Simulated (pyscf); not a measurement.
Single points on ωB97X-D3(BJ)/def2-SVP structures (PySCF, gas phase).

Problem. Estimate the classical barrier height and the reaction energy of HBe–CH₂–CH₃ + H₂C=CH₂ → H₃C–CH₂–Be–CH₂–CH₃ at ωB97M-D3(BJ)/def2-TZVP. The step runs on the singlet surface, breaks Be–H and forms Be–C, C–H; take the separated reactants as zero.

Solution. ΔE‡ = 1.7 kcal/mol, ΔE = -33.6 kcal/mol. Zero-point energy shifts the barrier by +1.9 kcal/mol. It is an addition across a multiple bond or ene-type step, with an imaginary mode of 601i cm⁻¹. On the reactant side the descent ends in a complex, 5.8 kcal/mol under the separated species and 6.5 kcal/mol under the saddle at ωB97X-D3(BJ)/def2-TZVP. On the product side the descent stops at a geometry of H₃C–CH₂–Be–CH₂–CH₃ that was not checked to be a minimum (syn addition tends to leave the new C–H bond eclipsed with Be–C), 2.4 kcal/mol over the lowest minimum found and 33.8 kcal/mol under the saddle at ωB97X-D3(BJ). At the saddle there is also a short Be–C contact that neither side keeps. HBe–CH₂–CH₃ lies 18.0 kcal/mol over its isomer H₃C–Be–CH₃ (electronic energy, ωB97M-D3(BJ)). This is the saddle that the search found; another between the same sides may lie lower.
